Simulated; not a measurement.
System: MgSiN₂ (Pna2₁, No. 33). Method: LDA (PAW).

Settings: plane-wave cutoff 520 eV, 6×6×8 k mesh (along the axes of the cell as run), Fermi–Dirac smearing 0.01 eV, scalar-relativistic PAW data made under PBE.

Cell (relaxed at this level):

```
MgN2Si
1.0
    5.23598     0.00000     0.00000
    0.00000     6.40965     0.00000
    0.00000     0.00000     4.95101
Si Mg N
4 4 8
Direct
  0.57074   0.37452   0.99939
  0.42926   0.62548   0.49939
  0.92926   0.87452   0.49939
  0.07074   0.12548   0.99939
  0.58386   0.87718   0.98789
  0.41614   0.12282   0.48789
  0.91614   0.37718   0.48789
  0.08386   0.62282   0.98789
  0.60831   0.84503   0.40917
  0.39169   0.15497   0.90917
  0.89169   0.34503   0.90917
  0.10831   0.65497   0.40917
  0.54932   0.40391   0.34756
  0.45068   0.59609   0.84756
  0.95068   0.90391   0.84756
  0.04932   0.09609   0.34756
```

**Question.** Give the computed band gap and smallest direct gap on the k points sampled.

**Answer.** 
band gap: 4.33 eV (indirect)
smallest direct gap on the k points sampled: 4.77 eV

The computed numbers hold no vibrational or temperature effects.

Cost on a shared machine: around 4 core-minutes (rough).
